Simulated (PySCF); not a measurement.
Molecule: `CCN=C=O`, C$_{3}$H$_{5}$NO.

Cartesian coordinates in Å; atom numbers follow the order of the lines, from 1:
```xyz
10

C    -1.111   -0.379    0.067
C    -0.161    0.805    0.011
N     1.207    0.430   -0.124
C     2.006   -0.460   -0.138
O     2.865   -1.257   -0.168
H    -2.149   -0.033    0.176
H    -1.044   -0.980   -0.852
H    -0.875   -1.031    0.922
H    -0.424    1.465   -0.832
H    -0.265    1.422    0.920
```

Geometry PBE0-D3(BJ)/def2-SVP throughout; GIAO in PySCF 2.14.0 with density-fitted response routines, gas phase, one conformer, non-relativistic; equivalent atoms averaged; basis pcSseg-2.

Question: How do the absolute shieldings σ depend on the functional? (ppm; last column core-seconds on 1 thread of an Arm Neoverse V2, shared host; the GGAs took longer than the global hybrids here, which isn't the general rule, and the cause wasn't traced)

Answer: 
```tsv
functional	kind	C4	C2	C1	N3	O5	H9/H10	H6/H7/H8	core-s
HF	Hartree–Fock	57.0	155.3	170.6	229.4	217.8	28.62	30.34	11
LDA	LDA	56.3	140.2	161.5	210.0	192.4	27.45	29.51	22
PBE	GGA	58.9	137.8	159.1	211.4	193.8	27.87	29.89	28
BLYP	GGA	55.1	132.6	153.9	209.2	193.6	28.04	30.04	29
BP86	GGA	58.9	137.6	158.8	211.5	194.3	27.94	29.95	27
OPBE	GGA	66.7	142.8	164.4	215.7	197.3	27.91	29.94	27
KT2	GGA	65.8	140.3	161.6	215.9	200.8	27.80	29.87	27
KT3	GGA	66.5	138.6	160.2	215.7	200.9	27.99	30.03	27
B97-D	GGA	61.2	137.0	158.1	213.5	198.8	28.08	30.07	26
B3LYP	global hybrid	54.7	138.3	158.3	213.6	198.2	28.14	30.06	21
PBE0	global hybrid	58.3	144.2	163.9	216.6	199.4	28.04	29.96	19
mPW1PW91	global hybrid	57.6	143.4	163.2	216.1	198.7	28.09	30.01	19
```

Question: Which nucleus moves most, in ppm?

Answer: O5 (carbonyl oxygen): from 192.4 ppm with LDA to 217.8 ppm with HF. The smallest spread is 0.83 ppm, at H6/H7/H8. Proton shifts span only some 12 ppm, so a few tenths of a ppm matter as much there as several ppm in carbon.
